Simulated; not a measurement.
## Molecular dynamics of CH5O

Input file:

```yaml
crystal:
  periodic: [false, false, false]
  atoms:
    - { symbol: H, position_ang: [-0.9139, -0.3292, -0.507] }
    - { symbol: C, position_ang: [0.2182, -0.261, 0.313] }
    - { symbol: O, position_ang: [1.1256, 0.6407, -0.2082] }
    - { symbol: H, position_ang: [-1.7004, -0.3366, -1.0912] }
    - { symbol: H, position_ang: [0.6388, -1.2587, 0.2714] }
    - { symbol: H, position_ang: [-0.1818, 0.0039, 1.29] }
    - { symbol: H, position_ang: [0.8135, 1.5409, -0.0678] }
magnetization:
  spin_polarized: true
  initial_magnetization: 1
basis:
  gaussian: { orbitals: def2-SVP }
hamiltonian:
  xc: b3lyp
md:
  timestep: 0.5
  n_steps: 150
  ensemble: nve
  temperature: 300.0
  initial_velocities: maxwell_boltzmann
  seed: 265001
```

Launched with:

```bash
$ dft run input.yaml --threads 1 --pin off --max-ram 2048MiB --backend cpu --events-out ev --progress --plain --runs-dir out
```

It starts from a rough guess of a transition structure, not a stationary point.

Output, in part (one step line in 2, the closing report, with atoms numbered from 0):

```
md step     0: t =     0.00 fs  T =   300.0 K  F+E_penalty+E_count = -3160.02794777 eV  E_kin = 0.193890 eV  conserved = -3159.83405777 eV  (25 SCF iters)
md step     2: t =     1.00 fs  T =   283.3 K  F+E_penalty+E_count = -3160.01687158 eV  E_kin = 0.183108 eV  conserved = -3159.83376360 eV  (26 SCF iters)
md step     4: t =     2.00 fs  T =   254.6 K  F+E_penalty+E_count = -3159.99787246 eV  E_kin = 0.164517 eV  conserved = -3159.83335540 eV  (28 SCF iters)
md step     6: t =     3.00 fs  T =   247.8 K  F+E_penalty+E_count = -3159.99363987 eV  E_kin = 0.160163 eV  conserved = -3159.83347666 eV  (27 SCF iters)
md step     8: t =     4.00 fs  T =   255.1 K  F+E_penalty+E_count = -3159.99863429 eV  E_kin = 0.164849 eV  conserved = -3159.83378499 eV  (27 SCF iters)
md step    10: t =     5.00 fs  T =   249.3 K  F+E_penalty+E_count = -3159.99497408 eV  E_kin = 0.161137 eV  conserved = -3159.83383720 eV  (26 SCF iters)
md step    12: t =     6.00 fs  T =   223.6 K  F+E_penalty+E_count = -3159.97822470 eV  E_kin = 0.144543 eV  conserved = -3159.83368164 eV  (26 SCF iters)
md step    14: t =     7.00 fs  T =   192.6 K  F+E_penalty+E_count = -3159.95796116 eV  E_kin = 0.124495 eV  conserved = -3159.83346629 eV  (26 SCF iters)
md step    16: t =     8.00 fs  T =   179.2 K  F+E_penalty+E_count = -3159.94909381 eV  E_kin = 0.115810 eV  conserved = -3159.83328355 eV  (26 SCF iters)
md step    18: t =     9.00 fs  T =   202.0 K  F+E_penalty+E_count = -3159.96388047 eV  E_kin = 0.130543 eV  conserved = -3159.83333738 eV  (26 SCF iters)
md step    20: t =    10.00 fs  T =   255.7 K  F+E_penalty+E_count = -3159.99901380 eV  E_kin = 0.165245 eV  conserved = -3159.83376871 eV  (26 SCF iters)
md step    22: t =    11.00 fs  T =   305.6 K  F+E_penalty+E_count = -3160.03147753 eV  E_kin = 0.197484 eV  conserved = -3159.83399396 eV  (26 SCF iters)
md step    24: t =    12.00 fs  T =   335.5 K  F+E_penalty+E_count = -3160.05048166 eV  E_kin = 0.216864 eV  conserved = -3159.83361807 eV  (26 SCF iters)
md step    26: t =    13.00 fs  T =   374.2 K  F+E_penalty+E_count = -3160.07529500 eV  E_kin = 0.241857 eV  conserved = -3159.83343799 eV  (27 SCF iters)
md step    28: t =    14.00 fs  T =   436.3 K  F+E_penalty+E_count = -3160.11568520 eV  E_kin = 0.281995 eV  conserved = -3159.83369026 eV  (28 SCF iters)
md step    30: t =    15.00 fs  T =   502.2 K  F+E_penalty+E_count = -3160.15834113 eV  E_kin = 0.324547 eV  conserved = -3159.83379427 eV  (27 SCF iters)
md step    32: t =    16.00 fs  T =   558.1 K  F+E_penalty+E_count = -3160.19459915 eV  E_kin = 0.360722 eV  conserved = -3159.83387712 eV  (29 SCF iters)
md step    34: t =    17.00 fs  T =   595.0 K  F+E_penalty+E_count = -3160.21860501 eV  E_kin = 0.384545 eV  conserved = -3159.83405993 eV  (30 SCF iters)
md step    36: t =    18.00 fs  T =   608.7 K  F+E_penalty+E_count = -3160.22693023 eV  E_kin = 0.393404 eV  conserved = -3159.83352623 eV  (29 SCF iters)
md step    38: t =    19.00 fs  T =   648.6 K  F+E_penalty+E_count = -3160.25232538 eV  E_kin = 0.419217 eV  conserved = -3159.83310841 eV  (29 SCF iters)
md step    40: t =    20.00 fs  T =   739.3 K  F+E_penalty+E_count = -3160.31208462 eV  E_kin = 0.477805 eV  conserved = -3159.83427961 eV  (30 SCF iters)
md step    42: t =    21.00 fs  T =   791.5 K  F+E_penalty+E_count = -3160.34621036 eV  E_kin = 0.511519 eV  conserved = -3159.83469114 eV  (31 SCF iters)
md step    44: t =    22.00 fs  T =   771.6 K  F+E_penalty+E_count = -3160.33224957 eV  E_kin = 0.498688 eV  conserved = -3159.83356154 eV  (30 SCF iters)
md step    46: t =    23.00 fs  T =   770.6 K  F+E_penalty+E_count = -3160.33092146 eV  E_kin = 0.498034 eV  conserved = -3159.83288712 eV  (26 SCF iters)
md step    48: t =    24.00 fs  T =   843.4 K  F+E_penalty+E_count = -3160.37889241 eV  E_kin = 0.545092 eV  conserved = -3159.83380085 eV  (31 SCF iters)
md step    50: t =    25.00 fs  T =   914.1 K  F+E_penalty+E_count = -3160.42565726 eV  E_kin = 0.590809 eV  conserved = -3159.83484833 eV  (31 SCF iters)
md step    52: t =    26.00 fs  T =   900.8 K  F+E_penalty+E_count = -3160.41622459 eV  E_kin = 0.582166 eV  conserved = -3159.83405845 eV  (31 SCF iters)
md step    54: t =    27.00 fs  T =   866.1 K  F+E_penalty+E_count = -3160.39281530 eV  E_kin = 0.559762 eV  conserved = -3159.83305317 eV  (25 SCF iters)
md step    56: t =    28.00 fs  T =   886.2 K  F+E_penalty+E_count = -3160.40657930 eV  E_kin = 0.572744 eV  conserved = -3159.83383527 eV  (25 SCF iters)
md step    58: t =    29.00 fs  T =   910.7 K  F+E_penalty+E_count = -3160.42255277 eV  E_kin = 0.588560 eV  conserved = -3159.83399233 eV  (24 SCF iters)
md step    60: t =    30.00 fs  T =   917.5 K  F+E_penalty+E_count = -3160.42665230 eV  E_kin = 0.592996 eV  conserved = -3159.83365626 eV  (25 SCF iters)
md step    62: t =    31.00 fs  T =   929.2 K  F+E_penalty+E_count = -3160.43435344 eV  E_kin = 0.600520 eV  conserved = -3159.83383329 eV  (31 SCF iters)
md step    64: t =    32.00 fs  T =   934.8 K  F+E_penalty+E_count = -3160.43827086 eV  E_kin = 0.604166 eV  conserved = -3159.83410464 eV  (31 SCF iters)
md step    66: t =    33.00 fs  T =   916.0 K  F+E_penalty+E_count = -3160.42586058 eV  E_kin = 0.592021 eV  conserved = -3159.83383916 eV  (30 SCF iters)
md step    68: t =    34.00 fs  T =   902.9 K  F+E_penalty+E_count = -3160.41666648 eV  E_kin = 0.583539 eV  conserved = -3159.83312788 eV  (25 SCF iters)
md step    70: t =    35.00 fs  T =   947.3 K  F+E_penalty+E_count = -3160.44609033 eV  E_kin = 0.612221 eV  conserved = -3159.83386912 eV  (33 SCF iters)
md step    72: t =    36.00 fs  T =   986.6 K  F+E_penalty+E_count = -3160.47256215 eV  E_kin = 0.637660 eV  conserved = -3159.83490211 eV  (32 SCF iters)
md step    74: t =    37.00 fs  T =   939.3 K  F+E_penalty+E_count = -3160.44100379 eV  E_kin = 0.607081 eV  conserved = -3159.83392312 eV  (26 SCF iters)
md step    76: t =    38.00 fs  T =   877.4 K  F+E_penalty+E_count = -3160.39986578 eV  E_kin = 0.567069 eV  conserved = -3159.83279640 eV  (25 SCF iters)
md step    78: t =    39.00 fs  T =   896.6 K  F+E_penalty+E_count = -3160.41255694 eV  E_kin = 0.579447 eV  conserved = -3159.83311035 eV  (25 SCF iters)
md step    80: t =    40.00 fs  T =   969.1 K  F+E_penalty+E_count = -3160.46080872 eV  E_kin = 0.626316 eV  conserved = -3159.83449233 eV  (32 SCF iters)
md step    82: t =    41.00 fs  T =   982.2 K  F+E_penalty+E_count = -3160.46954839 eV  E_kin = 0.634804 eV  conserved = -3159.83474462 eV  (32 SCF iters)
md step    84: t =    42.00 fs  T =   924.7 K  F+E_penalty+E_count = -3160.43091973 eV  E_kin = 0.597642 eV  conserved = -3159.83327732 eV  (32 SCF iters)
md step    86: t =    43.00 fs  T =   909.0 K  F+E_penalty+E_count = -3160.42077887 eV  E_kin = 0.587478 eV  conserved = -3159.83330052 eV  (23 SCF iters)
md step    88: t =    44.00 fs  T =   942.8 K  F+E_penalty+E_count = -3160.44341044 eV  E_kin = 0.609330 eV  conserved = -3159.83408040 eV  (32 SCF iters)
md step    90: t =    45.00 fs  T =   960.1 K  F+E_penalty+E_count = -3160.45460994 eV  E_kin = 0.620498 eV  conserved = -3159.83411217 eV  (32 SCF iters)
md step    92: t =    46.00 fs  T =   950.6 K  F+E_penalty+E_count = -3160.44813004 eV  E_kin = 0.614371 eV  conserved = -3159.83375876 eV  (26 SCF iters)
md step    94: t =    47.00 fs  T =   939.0 K  F+E_penalty+E_count = -3160.44068312 eV  E_kin = 0.606874 eV  conserved = -3159.83380902 eV  (33 SCF iters)
md step    96: t =    48.00 fs  T =   920.5 K  F+E_penalty+E_count = -3160.42898175 eV  E_kin = 0.594906 eV  conserved = -3159.83407550 eV  (33 SCF iters)
md step    98: t =    49.00 fs  T =   886.1 K  F+E_penalty+E_count = -3160.40595946 eV  E_kin = 0.572699 eV  conserved = -3159.83326054 eV  (25 SCF iters)
md step   100: t =    50.00 fs  T =   901.6 K  F+E_penalty+E_count = -3160.41586369 eV  E_kin = 0.582730 eV  conserved = -3159.83313400 eV  (26 SCF iters)
md step   102: t =    51.00 fs  T =   966.3 K  F+E_penalty+E_count = -3160.45927500 eV  E_kin = 0.624498 eV  conserved = -3159.83477673 eV  (31 SCF iters)
md step   104: t =    52.00 fs  T =   956.1 K  F+E_penalty+E_count = -3160.45259264 eV  E_kin = 0.617940 eV  conserved = -3159.83465265 eV  (31 SCF iters)
md step   106: t =    53.00 fs  T =   877.2 K  F+E_penalty+E_count = -3160.39997422 eV  E_kin = 0.566909 eV  conserved = -3159.83306518 eV  (26 SCF iters)
md step   108: t =    54.00 fs  T =   858.7 K  F+E_penalty+E_count = -3160.38773862 eV  E_kin = 0.554999 eV  conserved = -3159.83273919 eV  (25 SCF iters)
md step   110: t =    55.00 fs  T =   926.7 K  F+E_penalty+E_count = -3160.43320345 eV  E_kin = 0.598930 eV  conserved = -3159.83427339 eV  (31 SCF iters)
md step   112: t =    56.00 fs  T =   958.0 K  F+E_penalty+E_count = -3160.45409173 eV  E_kin = 0.619166 eV  conserved = -3159.83492528 eV  (31 SCF iters)
md step   114: t =    57.00 fs  T =   903.9 K  F+E_penalty+E_count = -3160.41766656 eV  E_kin = 0.584200 eV  conserved = -3159.83346617 eV  (31 SCF iters)
md step   116: t =    58.00 fs  T =   870.0 K  F+E_penalty+E_count = -3160.39563983 eV  E_kin = 0.562299 eV  conserved = -3159.83334067 eV  (25 SCF iters)
md step   118: t =    59.00 fs  T =   875.7 K  F+E_penalty+E_count = -3160.39996992 eV  E_kin = 0.565983 eV  conserved = -3159.83398658 eV  (23 SCF iters)
md step   120: t =    60.00 fs  T =   873.0 K  F+E_penalty+E_count = -3160.39784318 eV  E_kin = 0.564244 eV  conserved = -3159.83359921 eV  (25 SCF iters)
md step   122: t =    61.00 fs  T =   881.7 K  F+E_penalty+E_count = -3160.40341370 eV  E_kin = 0.569867 eV  conserved = -3159.83354665 eV  (25 SCF iters)
md step   124: t =    62.00 fs  T =   904.3 K  F+E_penalty+E_count = -3160.41865023 eV  E_kin = 0.584463 eV  conserved = -3159.83418746 eV  (31 SCF iters)
md step   126: t =    63.00 fs  T =   891.0 K  F+E_penalty+E_count = -3160.41023395 eV  E_kin = 0.575822 eV  conserved = -3159.83441169 eV  (31 SCF iters)
md step   128: t =    64.00 fs  T =   834.6 K  F+E_penalty+E_count = -3160.37263203 eV  E_kin = 0.539376 eV  conserved = -3159.83325624 eV  (25 SCF iters)
md step   130: t =    65.00 fs  T =   833.0 K  F+E_penalty+E_count = -3160.37121077 eV  E_kin = 0.538395 eV  conserved = -3159.83281589 eV  (23 SCF iters)
md step   132: t =    66.00 fs  T =   911.9 K  F+E_penalty+E_count = -3160.42398264 eV  E_kin = 0.589382 eV  conserved = -3159.83460108 eV  (31 SCF iters)
md step   134: t =    67.00 fs  T =   934.9 K  F+E_penalty+E_count = -3160.43895887 eV  E_kin = 0.604203 eV  conserved = -3159.83475579 eV  (29 SCF iters)
md step   136: t =    68.00 fs  T =   876.5 K  F+E_penalty+E_count = -3160.39985682 eV  E_kin = 0.566485 eV  conserved = -3159.83337214 eV  (30 SCF iters)
md step   138: t =    69.00 fs  T =   845.9 K  F+E_penalty+E_count = -3160.37955589 eV  E_kin = 0.546701 eV  conserved = -3159.83285460 eV  (23 SCF iters)
md step   140: t =    70.00 fs  T =   889.3 K  F+E_penalty+E_count = -3160.40849806 eV  E_kin = 0.574784 eV  conserved = -3159.83371441 eV  (24 SCF iters)
md step   142: t =    71.00 fs  T =   936.1 K  F+E_penalty+E_count = -3160.43955270 eV  E_kin = 0.605008 eV  conserved = -3159.83454431 eV  (30 SCF iters)
md step   144: t =    72.00 fs  T =   925.3 K  F+E_penalty+E_count = -3160.43181201 eV  E_kin = 0.598014 eV  conserved = -3159.83379782 eV  (30 SCF iters)
md step   146: t =    73.00 fs  T =   911.9 K  F+E_penalty+E_count = -3160.42294704 eV  E_kin = 0.589359 eV  conserved = -3159.83358829 eV  (30 SCF iters)
md step   148: t =    74.00 fs  T =   917.4 K  F+E_penalty+E_count = -3160.42703191 eV  E_kin = 0.592939 eV  conserved = -3159.83409265 eV  (30 SCF iters)
md step   150: t =    75.00 fs  T =   909.6 K  F+E_penalty+E_count = -3160.42147335 eV  E_kin = 0.587867 eV  conserved = -3159.83360684 eV  (26 SCF iters)
Total energy: -3160.42171412 eV, -116.1433557831 hartree
Atom 0 at    -4.584901    -1.157946    -2.578547 Å, force    -0.187819    -0.290204    -0.665517 eV/Å
Atom 1 at     0.619069    -0.211300     0.624880 Å, force     0.405735     1.803948     0.697287 eV/Å
Atom 2 at     1.234278     0.705668    -0.196711 Å, force    -0.429439    -0.495064     0.312343 eV/Å
Atom 3 at    -4.781405    -1.461209    -3.273711 Å, force     0.187709     0.290164     0.665385 eV/Å
Atom 4 at     0.284176    -1.085608     0.152963 Å, force    -0.266111    -1.509287    -1.032249 eV/Å
Atom 5 at     0.007348     0.124740     1.476287 Å, force     0.236000     0.252530    -0.086478 eV/Å
Atom 6 at     1.229426     1.576944     0.219780 Å, force     0.053925    -0.052088     0.109229 eV/Å
Dipole moment:    -0.146526     0.249050     0.180757 e Å
```

The run went to its last step. The conserved energy stayed within 0.21 meV per atom of its start (net change 0.064 meV per atom), so the integration is sound. The system heated up, since it started high on the potential surface and ran downhill. A run of 0.075 ps of so small a system gives no equilibrium averages.

The step under study would form H1–H4 and break H1–C2. These pairs go: H1–H4 0.98 → 0.78 Å, H1–C2 1.40 → 6.18 Å. In the last frame they stand as after the step (other bonds may differ from the relaxed reactants and products). It ends as CH3O + H2. Pairs count as bonded within 1.25 times the sum of covalent radii (0.12 Å more for H–H).

Last frame:

```xyz
7
Properties=species:S:1:pos:R:3
H -4.585 -1.158 -2.579
C 0.619 -0.211 0.625
O 1.234 0.706 -0.197
H -4.781 -1.461 -3.274
H 0.284 -1.086 0.153
H 0.007 0.125 1.476
H 1.229 1.577 0.220
```

The run took 3.9 min on 1 CPU thread of a shared host.
